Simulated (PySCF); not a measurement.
Spectra and structures to be paired. Theory: PySCF 2.14.0, density-fitted response routines, TDDFT CAM-B3LYP/def2-SVPD, vertical, gas phase, core orbitals frozen in the response, def2 core potentials past Kr. Geometries: PBE0-D3(BJ)/def2-SVP; one conformer of each isolated species. Triplets are in the Tamm–Dancoff approximation. Atoms past krypton carry core potentials; spin–orbit coupling is left out.

A. `[NH+]#[C-]->[W](<-[C-]#[O+])(<-[C-]#[O+])(<-[C-]#[O+])(<-[C-]#[O+])<-[C-]#[O+]`
B. `N#C/C(F)=C\F`
C. `[O]=[Nb+]1234([F])([F])<-[cH]5[cH]->1[cH]->2[cH-]->3[cH]->45`
D. `C1=C[CH2][GeH2][CH2]1`
E. `Fc1ccccc1`

Lowest singlet levels (six at most, fewer where fewer were computed) with oscillator strengths:

1. 6.61 eV (f 0.008); 7.03 eV (f 0.159); 7.20 eV (f 0.004); 7.30 eV (f 0.001); 7.59 eV (f 0.006); 7.64 eV (f 0.001); T1 4.29 eV
2. 5.93 eV (f 0.000); 6.19 eV (f 0.326); 6.90 eV (f 0.000); 7.72 eV (f 0.011); 7.75 eV (f 0.076); 7.97 eV (f 0.000); T1 3.50 eV
3. 4.53 eV (f 0.015); 4.87 eV (f 0.013); 5.43 eV (f 0.008); 5.45 eV (f 0.024); 5.68 eV (f 0.027); 5.88 eV (f 0.003); T1 4.17 eV
4. 5.43 eV (f 0.012); 6.21 eV (f 0.001); 7.15 eV (f 0.596); 7.19 eV (f 0.584); 7.22 eV (f 0.004); 7.55 eV (f 0.000); T1 4.10 eV
5. 3.50 eV (f 0.000 summed over 2 states); 3.60 eV (f 0.004 summed over 2 states); 3.69 eV (f 0.000 summed over 2 states); 4.00 eV (f 0.027); 4.16 eV (f 0.041 summed over 2 states) [of 10 roots; the last level is left out, as the window may have cut its degenerate partner]; T1 3.29 eV

Question: Which spectrum belongs to which structure?

Answer: 1 = D, 2 = B, 3 = C, 4 = E, 5 = A.
- A: S1 at 3.50 eV, HOMO-1/HOMO→LUMO+1/LUMO+2 (99%); for S1 the Löwdin share of tungsten is 48% in HOMO and at most 10% in LUMO+1; HOMO -7.62 and LUMO -0.66 eV; point group C4v, 4 of its 9 listed states under f = 0.0005.
- B: S1 at 5.93 eV, HOMO→LUMO+1 (94%); Löwdin shares by element: HOMO carbon 51% or more, nitrogen 14%, fluorine 13% or more (atoms not listed hold the other 22%); LUMO carbon 66%, nitrogen 18% (atoms not listed hold the other 16%); HOMO -9.73 and LUMO -0.86 eV; point group Cs, 3 of its 6 listed states under f = 0.0005.
- C: S1 at 4.53 eV, HOMO→LUMO (96%); for S1 the Löwdin share of niobium is at most 14% in HOMO and 64% in LUMO (ligand-to-metal charge transfer by this measure); HOMO -9.04 and LUMO -0.95 eV.
- D: S1 at 6.61 eV, HOMO→LUMO (83%), HOMO→LUMO+3 (13%); Löwdin shares by element: HOMO carbon 82% (atoms not listed hold the other 18%); LUMO germanium 42%, carbon 14% or more, hydrogen 7% or more (atoms not listed hold the other 37%); HOMO -8.37 and LUMO 1.13 eV.
- E: S1 at 5.43 eV, HOMO→LUMO (68%), HOMO-1→LUMO+1 (32%); Löwdin shares by element: HOMO carbon 54% or more, fluorine 11% (atoms not listed hold the other 35%); LUMO carbon 73% or more (atoms not listed hold the other 27%); HOMO -8.49 and LUMO 0.49 eV; point group C2v, 1 of its 6 listed states under f = 0.0005.

A slash joins orbitals within 0.01 eV of each other, whose weights are summed (≥ marks a lower bound).

Run times: 5 timed runs behind this (TDDFT CAM-B3LYP/def2-SVPD; inputs of 7 to 14 atoms) needed 38 s to 17 min of wall time each (median 69 s), on one thread of various AMD EPYC, Arm Neoverse and Intel Xeon processors (where recorded). Some hosts were shared with other jobs.
